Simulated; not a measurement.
**Structure relaxation of Ti3Ag**

Level of theory: DFT PBE, scalar-relativistic, plane waves, PAW. Cutoff 420 eV, Γ-centred k mesh, Gaussian smearing, no spin polarisation in the final step.

The start puts Ti3Ag on the BiF3 (D0_3) structure type (Fm-3m, No. 225), with Ag in place of Bi, Ti in place of F, at a guessed volume.

```
Ti Ag
1.0
     0.00000    3.32735    3.32735
     3.32735    0.00000    3.32735
     3.32735    3.32735    0.00000
Ti Ag
3 1
Direct
  0.50000 0.50000 0.50000
  0.25000 0.25000 0.25000
  0.75000 0.75000 0.75000
  0.00000 0.00000 0.00000
```

Cell and atoms relax at zero pressure; the relaxation can't lower the symmetry of the start. After a coarse first stage the cell is made exact in the group found at 0.06 Å.

Energies over the elements count from the elements' standard structures at the same level, with no empirical corrections.

Problem. What does it relax into?

Solution. It keeps Fm-3m (No. 225). The result has the BiF3 (D0_3) structure. Conventional cell: a = 6.484 Å. Around Ti on Wyckoff site b (1 atom of the primitive cell) lie 8 Ti at 2.81 Å and 6 Ag at 3.24 Å; around Ti on Wyckoff site c (2 atoms of the primitive cell) lie 4 Ag at 2.81 Å, 4 Ti at 2.81 Å and 6 Ti at 3.24 Å; around Ag lie 8 Ti at 2.81 Å and 6 Ti at 3.24 Å.

```
Ti Ag
1.0
     0.00000    3.24195    3.24195
     3.24195    0.00000    3.24195
     3.24195    3.24195    0.00000
Ti Ag
3 1
Cartesian
  3.2419 3.2419 3.2419
  1.6210 1.6210 1.6210
  4.8629 4.8629 4.8629
  0.0000 0.0000 0.0000
```

Problem. What are its volume, energy, density and gap?

Solution. The volume per atom is 17.04 Å³, the density is 6.13 g/cm³ and the energy over the elements is 0.18 eV/atom. The gap on the 12×12×12 mesh is 0 eV (a metal).

The final run used a 12×12×12 mesh on its 4-atom cell and 0.10 eV smearing. For metals, differences of a few meV/atom aren't resolved. A later test with randomly moved atoms came back to it.

Cost: 5 runs of about 14 core-minutes in all, on Arm Neoverse V1 (shared hosts).